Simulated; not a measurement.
Pulling on the Si1–H2 bond in SiH (multiplicity 2 held). Energies count from the point at 1.530 Å.


R- and RO- levels are restricted; in cc, def2 and unpolarised 6-31G sets they are followed outwards from rest. Active spaces are followed from rest. Full CI gives the lowest state of the spin. Levels need not reach the same state.

Frozen-core correlation.

Programs: an electronic-structure code.

Energies in kcal/mol.

| R (Å) | RO-r2SCAN/cc-pV(T+d)Z | RO-wB97X-V/cc-pV(T+d)Z | FIC-NEVPT4(SD) on CASSCF(5,5)/cc-pV(T+d)Z | FCI/cc-pV(T+d)Z |
|---|---|---|---|---|
| 1.224 | 25.6 | 25.6 | 25.3 | 25.3 |
| 1.377 | 4.9 | 4.8 | 4.8 | 4.7 |
| 1.530 | 0.0 | 0.0 | 0.0 | 0.0 |
| 1.683 | 3.2 | 3.5 | 3.2 | 3.3 |
| 1.835 | 10.3 | ? | 10.6 | 10.5 |
| 2.065 | 23.9 | 25.9 | 24.1 | 23.9 |
| 2.294 | 37.9 | 41.4 | 37.2 | 37.0 |
| 2.677 | 58.7 | ? | 54.5 | 54.3 |
| 3.059 | 75.0 | ? | 64.5 | 64.4 |
| 3.518 | 89.0 | 104.1 | 69.6 | 69.5 |
| 4.130 | 100.5 | 122.4 | 71.4 | 71.3 |
| 4.895 | 107.8 | 137.6 | 71.8 | 71.7 |
| 6.118 | 112.0 | 150.7 | 71.9 | 71.8 |

**Question.** What belongs in the gaps?

**Answer.** 
- 1.835, RO-wB97X-V/cc-pV(T+d)Z: 11.1
- 3.059, RO-wB97X-V/cc-pV(T+d)Z: 85.2
- 2.677, RO-wB97X-V/cc-pV(T+d)Z: 65.3

Doubts at one or more of the structures used: a restricted determinant that unrestricted orbitals would lower (RO-r2SCAN/cc-pV(T+d)Z, RO-wB97X-V/cc-pV(T+d)Z).
